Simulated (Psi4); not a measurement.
**SiH3F (SMILES F[SiH3]) at M06-2X/pcseg-4 (density fitting, sweep point 5)**

Aim: the vertical electron affinity of SiH3F at M06-2X/pcseg-4 (density fitting, sweep point 5), from 2 runs. 

The calculation is run with Psi4 1.11.

## 1. The structure to begin with

SiH3F: 5 atoms, total charge 0, spin state singlet. As SMILES, `F[SiH3]`. The shape is that of a PBE0-D4/def2-TZVP optimisation.

Bond lengths: F1–Si2 1.600 Å, Si2–H3 1.482 Å, Si2–H4 1.482 Å, Si2–H5 1.482 Å. Angles: F1–Si2–H3 108.3°, F1–Si2–H4 108.3°, F1–Si2–H5 108.3°, H3–Si2–H4 110.6°, H3–Si2–H5 110.6°, H4–Si2–H5 110.6°.

## 2. The energy at M06-2X/pcseg-4 (density fitting, sweep point 5)

Input file calc.dat:

```
memory 1.6 GB

molecule geom {
  0 1
  F     -2.40864492     0.30764741     1.62138501
  Si     0.08182514    -0.03647171    -0.05801459
  H     -0.69504127    -0.36396125    -2.72819761
  H      1.45244350    -2.30149745     0.85340032
  H      1.66390385     2.25519916     0.23319220
  units bohr
  symmetry c1
}

set globals {
  puream               true
  scf_type             df
  dft_radial_points    99
  dft_spherical_points 590
}

energy("m06-2x/pcseg-4")
```

Launch:

```bash
$ psi4 -i calc.dat -o calc.out -n 1
```

calc.out:

```text
[...]
  Running in c1 symmetry.
[...]
  Nuclear repulsion =   63.042807294126760
[...]
  Multiplicity = 1
[...]
  Nalpha       = 13
  Nbeta        = 13
[...]
    Number of basis functions: 389
[...]
   @DF-RKS iter   1:  -391.15753125329792   -4.91722e-01   9.99514e-04 ADIIS/DIIS
[...]
   @DF-RKS iter   7:  -391.20206535913439   -2.81284e-08   1.64150e-07 DIIS
[...]
    Orbital Energies [Eh]
    ---------------------
    Doubly Occupied:
       1A    -67.023460     2A    -25.229643     3A     -5.577968
       4A     -3.891242     5A     -3.889495     6A     -3.889495
       7A     -1.331359     8A     -0.651298     9A     -0.545367
      10A     -0.545366    11A     -0.534898    12A     -0.409163
      13A     -0.409148
[...]
  @DF-RKS Final Energy:  -391.20206535913439
   => Energetics <=
    Nuclear Repulsion Energy =             63.0428072941267601
    One-Electron Energy =                -668.0091116748433251
    Two-Electron Energy =                 229.2416620523863457
    DFT Exchange-Correlation Energy =     -15.4774230308041680
    Empirical Dispersion Energy =           0.0000000000000000
    VV10 Nonlocal Energy =                  0.0000000000000000
    Total Energy =                       -391.2020653591343944
[...]
 Multipole Moments:
 ------------------------------------------------------------------------------------
     Multipole            Electronic (a.u.)      Nuclear  (a.u.)        Total (a.u.)
 ------------------------------------------------------------------------------------
 L = 1.  Multiply by 2.5417464519 to convert [e a0] to [Debye]
 Dipole X            :         -2.7858057            3.2256518            0.4398461
 Dipole Y            :          0.3850549           -0.4457978           -0.0607428
 Dipole Z            :          1.8788051           -2.1753133           -0.2965082
 Magnitude           :                                                    0.5339208
[...]
```

It took 2.3 min on 1 thread of Intel Xeon Platinum 8488C (Sapphire Rapids), shared host; peak memory 1.5 GiB.

## 3. The doublet anion at the same level

Input file fh3si.in:

```
memory 1.6 GB

molecule molecule1 {
  -1 2
  F     -2.40864492     0.30764741     1.62138501
  Si     0.08182514    -0.03647171    -0.05801459
  H     -0.69504127    -0.36396125    -2.72819761
  H      1.45244350    -2.30149745     0.85340032
  H      1.66390385     2.25519916     0.23319220
  units au
  symmetry c1
}

set reference uks
set puream true
set scf_type df
set dft_radial_points 99
set dft_spherical_points 590
set maxiter 150

energy_value, wavefunction = energy("m06-2x/pcseg-4", return_wfn=True)
```

Launch:

```bash
$ psi4 fh3si.in fh3si.out -n 1
```

fh3si.out:

```text
[...]
  Running in c1 symmetry.
[...]
  Nuclear repulsion =   63.042807294126760
[...]
  Multiplicity = 2
[...]
  Nalpha       = 14
  Nbeta        = 13
[...]
    Number of basis functions: 389
[...]
   @DF-UKS iter   1:  -391.01634609266267   -3.50537e-01   1.31215e-03 ADIIS/DIIS
[...]
   @DF-UKS iter  12:  -391.16485814711285   -1.35405e-07   4.41546e-08 DIIS
[...]
   @S^2 Observed:                7.510916863E-01
[...]
    Orbital Energies [Eh]
    ---------------------
    Alpha Occupied:
       1A    -66.840122     2A    -25.050496     3A     -5.392973
       4A     -3.706648     5A     -3.705074     6A     -3.705073
       7A     -1.153142     8A     -0.472087     9A     -0.365632
      10A     -0.365631    11A     -0.357944    12A     -0.230424
      13A     -0.230411    14A      0.062270
    Alpha Virtual:
      15A      0.147342    16A      0.155436    17A      0.155436
      18A      0.202463    19A      0.202466    20A      0.213979
      21A      0.267542    22A      0.267546    23A      0.269885
      24A      0.321477    25A      0.321478    26A      0.325125
[...]
  @DF-UKS Final Energy:  -391.16485814711285
   => Energetics <=
    Nuclear Repulsion Energy =             63.0428072941267601
    One-Electron Energy =                -672.6781849726867222
    Two-Electron Energy =                 234.0074416425503614
    DFT Exchange-Correlation Energy =     -15.5369221111032658
    Empirical Dispersion Energy =           0.0000000000000000
    VV10 Nonlocal Energy =                  0.0000000000000000
    Total Energy =                       -391.1648581471128523
[...]
 Multipole Moments:
 ------------------------------------------------------------------------------------
     Multipole            Electronic (a.u.)      Nuclear  (a.u.)        Total (a.u.)
 ------------------------------------------------------------------------------------
 L = 1.  Multiply by 2.5417464519 to convert [e a0] to [Debye]
 Dipole X            :         -3.1626741            3.2256518            0.0629777
 Dipole Y            :          0.4371074           -0.4457978           -0.0086903
 Dipole Z            :          2.1328704           -2.1753133           -0.0424429
 Magnitude           :                                                    0.0764403
[...]
```

It took 6.2 min on 1 thread of Intel Xeon Platinum 8488C (Sapphire Rapids), shared host; peak memory 1.5 GiB.

## 4. What came out

At M06-2X/pcseg-4 (density fitting, sweep point 5):

| quantity | value |
| --- | --- |
| singlet SiH3F: total energy | -391.20207 Eh |
| singlet SiH3F: dipole moment | 1.36 D |
| singlet SiH3F: HOMO energy | -11.13 eV |
| singlet SiH3F: LUMO energy | 0.04 eV |
| singlet SiH3F: HOMO–LUMO gap | 11.17 eV |
| doublet anion: total energy | -391.16486 Eh |
| doublet anion: HOMO energy (highest over α and β) | 1.69 eV |
| doublet anion: LUMO energy (lowest over α and β) | 3.47 eV |
| doublet anion: ⟨S²⟩ | 0.751 |
| vertical electron affinity (to the doublet anion) | -1.012 eV |

**Reading.** The anion lies 1.01 eV (23 kcal/mol) above the neutral: the electron isn't bound at this level, and such a value depends on the basis. Without diffuse functions anions come out too high. The HOMO (doublet anion) lies at positive energy, 1.69 eV; only total energies tell whether the electron is bound.
